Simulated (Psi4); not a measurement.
# P2H2 (SMILES [H]/P=P/[H]): PBE/cc-pVTZ (sweep point 9)

Aim: the vertical ionisation energy of P2H2 at PBE/cc-pVTZ (sweep point 9), from 2 runs. 

The calculation is run with Psi4 1.11.

### 1 Starting point

P2H2 has 4 atoms, charge 0, and is taken as a singlet. SMILES: `[H]/P=P/[H]`. The coordinates come from a GFN2-xTB relaxation.

Bond lengths: P1–P2 2.016 Å, P1–H3 1.403 Å, P2–H4 1.403 Å. Angles: P1–P2–H4 94.8°, P2–P1–H3 94.8°.

### 2 A single-point energy at PBE/cc-pVTZ (sweep point 9)

job.inp reads:

```
memory 1600 MB

molecule m {
  0 1
  P     -0.024370    -1.003630     0.088350
  P      0.024420     1.003540    -0.088260
  H      1.037260    -1.067570     1.003320
  H     -1.037310     1.067660    -1.003410
  symmetry c1
}

set {
  basis                cc-pVTZ
  puream               true
  scf_type             pk
  dft_radial_points    99
  dft_spherical_points 590
}

energy_value, wavefunction = energy("pbe", return_wfn=True)
```

Launch:

```bash
$ psi4 job.inp job.out -n 1
```

job.out:

```text
[...]
  Running in c1 symmetry.
[...]
  Nuclear repulsion =   76.759456495580409
[...]
  Multiplicity = 1
[...]
  Nalpha       = 16
  Nbeta        = 16
[...]
    Number of basis functions: 96
[...]
   @RKS iter   1:  -683.48859373802532   -1.30572e-01   4.76220e-03 ADIIS/DIIS
[...]
   @RKS iter   8:  -683.59044489406733   -1.90304e-08   2.32319e-07 DIIS
[...]
    Orbital Energies [Eh]
    ---------------------
    Doubly Occupied:
       1A    -76.346163     2A    -76.346146     3A     -6.324859
       4A     -6.324673     5A     -4.544025     6A     -4.543936
       7A     -4.541473     8A     -4.541064     9A     -4.538334
      10A     -4.537791    11A     -0.632488    12A     -0.497531
      13A     -0.326333    14A     -0.323906    15A     -0.254363
      16A     -0.231030
[...]
  @RKS Final Energy:  -683.59044489406733
   => Energetics <=
    Nuclear Repulsion Energy =             76.7594564955804088
    One-Electron Energy =               -1097.8204917590792320
    Two-Electron Energy =                 384.3084716495693556
    DFT Exchange-Correlation Energy =     -46.8378812801378430
    Empirical Dispersion Energy =           0.0000000000000000
    VV10 Nonlocal Energy =                  0.0000000000000000
    Total Energy =                       -683.5904448940673319
[...]
 Multipole Moments:
 ------------------------------------------------------------------------------------
     Multipole            Electronic (a.u.)      Nuclear  (a.u.)        Total (a.u.)
 ------------------------------------------------------------------------------------
 L = 1.  Multiply by 2.5417464519 to convert [e a0] to [Debye]
 Dipole X            :          0.0001535           -0.0000937            0.0000598
 Dipole Y            :         -0.0001961            0.0001686           -0.0000275
 Dipole Z            :          0.0002223           -0.0001686            0.0000537
 Magnitude           :                                                    0.0000850
[...]
```

It took 19 s on 1 thread of AMD EPYC 7R43 (Zen 3), shared host; peak memory 0.84 GiB.

### 3 The doublet cation at the same level

h2p2.in reads:

```
memory 1600 mb

molecule {
  1 2
  P     -0.024370    -1.003630     0.088350
  P      0.024420     1.003540    -0.088260
  H      1.037260    -1.067570     1.003320
  H     -1.037310     1.067660    -1.003410
  symmetry c1
}

set {
  reference uks
  puream true
  scf_type pk
  dft_radial_points 99
  dft_spherical_points 590
  maxiter 150
}

e_tot, wfn = energy('pbe/cc-pVTZ', return_wfn=True)
print_variables()
```

Launch:

```bash
$ psi4 h2p2.in h2p2.out -n 1
```

h2p2.out:

```text
[...]
  Running in c1 symmetry.
[...]
  Nuclear repulsion =   76.759456495580409
[...]
  Multiplicity = 2
[...]
  Nalpha       = 16
  Nbeta        = 15
[...]
    Number of basis functions: 96
[...]
   @UKS iter   1:  -683.19399825293317    1.64024e-01   3.58120e-03 ADIIS/DIIS
[...]
   @UKS iter   9:  -683.24035560234381   -1.85806e-08   1.86162e-07 DIIS
[...]
   @S^2 Observed:                7.557363223E-01
[...]
    Orbital Energies [Eh]
    ---------------------
    Alpha Occupied:
       1A    -76.636764     2A    -76.636745     3A     -6.611756
       4A     -6.611573     5A     -4.831442     6A     -4.830637
       7A     -4.829361     8A     -4.829274     9A     -4.825928
      10A     -4.825785    11A     -0.898681    12A     -0.762600
      13A     -0.596037    14A     -0.579473    15A     -0.512289
      16A     -0.503365
    Alpha Virtual:
      17A     -0.387074    18A     -0.253324    19A     -0.239211
      20A     -0.197670    21A     -0.084296    22A     -0.079954
      23A     -0.069470    24A     -0.066856    25A     -0.050758
[...]
  @UKS Final Energy:  -683.24035560234381
   => Energetics <=
    Nuclear Repulsion Energy =             76.7594564955804088
    One-Electron Energy =               -1088.9964712975506700
    Two-Electron Energy =                 375.5369285824564258
    DFT Exchange-Correlation Energy =     -46.5402693828299476
    Empirical Dispersion Energy =           0.0000000000000000
    VV10 Nonlocal Energy =                  0.0000000000000000
    Total Energy =                       -683.2403556023438114
[...]
 Multipole Moments:
 ------------------------------------------------------------------------------------
     Multipole            Electronic (a.u.)      Nuclear  (a.u.)        Total (a.u.)
 ------------------------------------------------------------------------------------
 L = 1.  Multiply by 2.5417464519 to convert [e a0] to [Debye]
 Dipole X            :          0.0000613           -0.0000937           -0.0000324
 Dipole Y            :         -0.0000959            0.0001686            0.0000728
 Dipole Z            :          0.0000980           -0.0001686           -0.0000706
 Magnitude           :                                                    0.0001065
[...]
```

It took 26 s on 1 thread of AMD EPYC 7R43 (Zen 3), shared host; peak memory 0.85 GiB.

### 4 What came out

Level: PBE/cc-pVTZ (sweep point 9).

| quantity | value |
| --- | --- |
| singlet P2H2: total energy | -683.59044 Eh |
| singlet P2H2: dipole moment | 0.00 D |
| singlet P2H2: HOMO energy | -6.29 eV |
| singlet P2H2: LUMO energy | -3.66 eV |
| singlet P2H2: HOMO–LUMO gap | 2.62 eV |
| doublet cation: total energy | -683.24036 Eh |
| doublet cation: HOMO energy (highest over α and β) | -13.55 eV |
| doublet cation: LUMO energy (lowest over α and β) | -12.75 eV |
| doublet cation: ⟨S²⟩ | 0.756 |
| vertical ionisation energy (to the doublet cation) | 9.526 eV |

What this shows: The vertical ionisation energy comes to 9.53 eV (919 kJ/mol). The negative HOMO energy of the first species, 6.29 eV, lies 3.24 eV below that difference.
